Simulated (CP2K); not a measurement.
**C2H2F2O (SMILES OC=C(F)F): RM1**

What is the vertical ionisation energy of C2H2F2O at RM1? 

The calculation is run with CP2K 2026.2.

1 further run of the same task is left out (set aside as unsound or not needed).

## Step 1: The structure to begin with

The species is C2H2F2O (7 atoms), meant as a singlet with charge 0. As SMILES, `OC=C(F)F`. The coordinates come from a GFN2-xTB relaxation. This is one conformer, not always the lowest.

Bond lengths: O1–C2 1.358 Å, C2–C3 1.325 Å, C3–F4 1.326 Å, C3–F5 1.335 Å, O1–H6 0.962 Å, C2–H7 1.080 Å. Angles: O1–C2–C3 122.5°, C2–C3–F4 127.2°, C2–C3–F5 122.2°, F4–C3–F5 110.6°, O1–C2–H7 119.6°, C3–C2–H7 117.8°, C2–O1–H6 110.2°.

## Step 2: Energy and forces at RM1

File qs.inp:

```
&GLOBAL
 PROJECT qs
 RUN_TYPE ENERGY_FORCE
 PRINT_LEVEL MEDIUM
&END GLOBAL

&FORCE_EVAL
 METHOD QUICKSTEP
 &DFT
  CHARGE 0
  MULTIPLICITY 1
  &QS
   METHOD RM1
   EPS_DEFAULT 1.0E-10
   &SE
    &COULOMB
     CUTOFF [angstrom] 50
     RC_RANGE [angstrom] 0
    &END COULOMB
    &EXCHANGE
     CUTOFF [angstrom] 50
     RC_RANGE [angstrom] 0
    &END EXCHANGE
   &END SE
  &END QS
  &POISSON
   PERIODIC NONE
   POISSON_SOLVER ANALYTIC
  &END POISSON
  &SCF
   SCF_GUESS ATOMIC
   EPS_SCF 1.0E-07
   MAX_SCF 150
   ADDED_MOS 2
   &DIAGONALIZATION
    ALGORITHM STANDARD
   &END DIAGONALIZATION
   &MIXING
    METHOD DIRECT_P_MIXING
    ALPHA 0.4
   &END MIXING
  &END SCF
  &PRINT
   &MOMENTS
    PERIODIC F
    REFERENCE COM
    MAX_MOMENT 1
   &END MOMENTS
   &MO ON
    ENERGIES T
    OCCUPATION_NUMBERS T
    NDIGITS 6
    &EACH
     QS_SCF 0
    &END EACH
    ADD_LAST NUMERIC
   &END MO
   &HIRSHFELD OFF
   &END HIRSHFELD
  &END PRINT
 &END DFT
 &SUBSYS
  &CELL
   ABC [angstrom] 11.6 10.9 9.7
   PERIODIC NONE
  &END CELL
  &COORD
   SCALED T
   O    0.36854483   0.56101743   0.54057216
   C    0.48533534   0.55352752   0.53517732
   C    0.53972069   0.46086881   0.47534124
   F    0.49253276   0.36469725   0.41350206
   F    0.65451897   0.45398257   0.47064021
   H    0.34548103   0.63530275   0.58649794
   H    0.53703534   0.62510550   0.58115464
  &END COORD
 &END SUBSYS
 &PRINT
  &FORCES ON
  &END FORCES
 &END PRINT
&END FORCE_EVAL
```

Command:

```console
$ OMP_NUM_THREADS=1 cp2k.psmp qs.inp > qs.out
```

Log:

```text
CP2K| version string:                                       CP2K version 2026.2
[...]
 GLOBAL| Method name                                                        CP2K
[...]
 GLOBAL| Run type                                                   ENERGY_FORCE
[...]
                             - Atoms:                                          7
[...]
                             - Spherical basis functions:                     22
[...]
 Number of electrons:                                                         30
[...]
     1 P_Mix/Diag. 0.40E+00    0.0     0.76578369       -51.6609572913 -5.17E+01
[...]
    17 DIIS/Diag.  0.40E-07    0.0     0.00000005       -57.6861388554 -3.09E-12
  *** SCF run converged in    17 steps ***
  Core-core repulsion energy [eV]:                           2310.72800797529817
  Core Hamiltonian energy [eV]:                             -2623.39007814255592
  Two-electron integral energy [eV]:                        -2514.11519485988310
  Electronic energy [eV]:                                   -3880.44767557249725
  Total energy [eV]:                                        -1569.71966759719908
  Atomic reference energy [eV]:                              1564.44851486594916
  Heat of formation [kcal/mol]:                              -121.55567931906943
[...]
 SE_DIPOLE| Moment [Debye]          0.27046750      -2.64516571      -1.48548651
 SE_DIPOLE| Derivative [a.u.]       0.00000000       0.00000000       0.00000000
 ENERGY| Total FORCE_EVAL ( QS ) energy [hartree]            -57.686138855411144
 FORCES| Atomic forces [hartree/bohr]
 FORCES|   Atom     x               y               z               |f|
 FORCES|      1 -3.92336233E-03 -1.77353637E-02 -9.88807140E-03   2.06811473E-02
 FORCES|      2 -1.30378322E-02  3.33321569E-02  1.90058468E-02   4.05245600E-02
 FORCES|      3  1.18809142E-02 -3.24133121E-02 -1.87275305E-02   3.92746652E-02
 FORCES|      4  1.42239434E-02  1.08588649E-02  6.23369138E-03   1.89497868E-02
 FORCES|      5 -2.18821187E-02 -7.49197107E-03 -4.20063544E-03   2.35074900E-02
 FORCES|      6  8.15910660E-03  2.18537186E-03  1.11989153E-03   8.52062367E-03
 FORCES|      7  4.57934904E-03  1.12642533E-02  6.45680766E-03   1.37675054E-02
 FORCES| Sum     7.35522754E-16  8.04911693E-16  2.77555756E-16
 FORCES| Total atomic force                                       1.12512833E-15
[...]
```

Wall time 0.97 s (1 thread of Intel Xeon 6975P-C (Granite Rapids), shared host); peak memory 0.18 GiB.

## Step 3: The doublet cation, same level

File calc.inp:

```
&GLOBAL
   PROJECT calc
   RUN_TYPE ENERGY_FORCE
   PRINT_LEVEL MEDIUM
&END GLOBAL

&FORCE_EVAL
   METHOD QS
   &DFT
      CHARGE 1
      MULTIPLICITY 2
      LSD T
      &QS
         METHOD RM1
         EPS_DEFAULT 1.0E-10
         &SE
            &COULOMB
               CUTOFF [angstrom] 50
               RC_RANGE [angstrom] 0
            &END COULOMB
            &EXCHANGE
               CUTOFF [angstrom] 50
               RC_RANGE [angstrom] 0
            &END EXCHANGE
         &END SE
      &END QS
      &POISSON
         PERIODIC NONE
         POISSON_SOLVER ANALYTIC
      &END POISSON
      &SCF
         SCF_GUESS ATOMIC
         EPS_SCF 1.0E-07
         MAX_SCF 100
         ADDED_MOS 4
         &DIAGONALIZATION
            ALGORITHM STANDARD
         &END DIAGONALIZATION
         &MIXING
            METHOD DIRECT_P_MIXING
            ALPHA 0.4
         &END MIXING
      &END SCF
      &PRINT
         &MOMENTS
            PERIODIC F
            REFERENCE COM
            MAX_MOMENT 1
         &END MOMENTS
         &MO ON
            ENERGIES T
            OCCUPATION_NUMBERS T
            NDIGITS 6
            &EACH
               QS_SCF 0
            &END EACH
            ADD_LAST NUMERIC
         &END MO
         &HIRSHFELD OFF
         &END HIRSHFELD
      &END PRINT
   &END DFT
   &SUBSYS
      &CELL
         ABC [angstrom] 11.6 10.9 9.7
         PERIODIC NONE
      &END CELL
      &COORD
         SCALED T
         O    0.36854483   0.56101743   0.54057216
         C    0.48533534   0.55352752   0.53517732
         C    0.53972069   0.46086881   0.47534124
         F    0.49253276   0.36469725   0.41350206
         F    0.65451897   0.45398257   0.47064021
         H    0.34548103   0.63530275   0.58649794
         H    0.53703534   0.62510550   0.58115464
      &END COORD
   &END SUBSYS
   &PRINT
      &FORCES ON
      &END FORCES
   &END PRINT
&END FORCE_EVAL
```

Command:

```console
$ OMP_NUM_THREADS=1 cp2k.psmp -i calc.inp -o calc.out
```

Log:

```text
CP2K| version string:                                       CP2K version 2026.2
[...]
 GLOBAL| Method name                                                        CP2K
[...]
 GLOBAL| Run type                                                   ENERGY_FORCE
[...]
                             - Atoms:                                          7
[...]
                             - Spherical basis functions:                     22
[...]
 Number of electrons:                                                         15
[...]
     1 P_Mix/Diag. 0.40E+00    0.0     0.39098740       -51.0170087115 -5.10E+01
[...]
    26 DIIS/Diag.  0.24E-07    0.0     0.00000004       -57.3374959899 -7.11E-14
  *** SCF run converged in    26 steps ***
  Core-core repulsion energy [eV]:                           2310.72800797529817
  Core Hamiltonian energy [eV]:                             -2568.04398649658106
  Two-electron integral energy [eV]:                        -2605.83326846630098
  Electronic energy [eV]:                                   -3870.96062072973154
  Total energy [eV]:                                        -1560.23261275443360
  Atomic reference energy [eV]:                              1564.44851486594916
  Heat of formation [kcal/mol]:                                97.22102000001237
[...]
 SE_DIPOLE| Moment [Debye]          1.58807703      -4.43102983      -2.50842692
 SE_DIPOLE| Derivative [a.u.]       0.00000000       0.00000000       0.00000000
 ENERGY| Total FORCE_EVAL ( QS ) energy [hartree]            -57.337495989881894
 FORCES| Atomic forces [hartree/bohr]
 FORCES|   Atom     x               y               z               |f|
 FORCES|      1  6.68479229E-02 -3.00571358E-02 -1.75945041E-02   7.53766727E-02
 FORCES|      2 -1.18311971E-01  9.58837550E-02  5.52964706E-02   1.62015791E-01
 FORCES|      3  7.32426835E-02 -1.32050367E-01 -7.55752330E-02   1.68859130E-01
 FORCES|      4  2.50045693E-02  3.73760160E-02  2.13537658E-02   4.97813054E-02
 FORCES|      5 -5.43883968E-02 -3.30009309E-03 -1.80579684E-03   5.45183384E-02
 FORCES|      6 -2.96662517E-03  1.29170122E-02  7.48230172E-03   1.52195568E-02
 FORCES|      7  1.05718174E-02  1.92308127E-02  1.08429959E-02   2.44777049E-02
 FORCES| Sum    -2.49800181E-16  1.24900090E-15 -3.88578059E-16
 FORCES| Total atomic force                                       1.33168926E-15
[...]
```

It took 0.97 s on 1 thread of Intel Xeon 6975P-C (Granite Rapids), shared host; peak memory 0.18 GiB.

## Step 4: Outcome

At RM1:

| quantity | value |
| --- | --- |
| singlet C2H2F2O: total energy | -57.68614 Eh |
| singlet C2H2F2O: dipole moment | 3.05 D |
| singlet C2H2F2O: HOMO energy | -9.75 eV |
| singlet C2H2F2O: LUMO energy | 0.56 eV |
| singlet C2H2F2O: HOMO–LUMO gap | 10.31 eV |
| singlet C2H2F2O: heat of formation at this unrelaxed shape | -121.6 kcal/mol |
| singlet C2H2F2O: largest force on an atom | 2.084 eV/Å |
| doublet cation: total energy | -57.33750 Eh |
| doublet cation: HOMO energy (highest over α and β) | -17.47 eV |
| doublet cation: LUMO energy (lowest over α and β) | -9.22 eV |
| doublet cation: heat of formation at this unrelaxed shape | 97.2 kcal/mol |
| doublet cation: largest force on an atom | 8.683 eV/Å |
| vertical ionisation energy (to the doublet cation) | 9.487 eV |

What this shows: The vertical ionisation energy comes to 9.49 eV (915 kJ/mol). The largest force (singlet C2H2F2O) is 2.08 eV/Å: the shape isn't a stationary point for this species at this level.
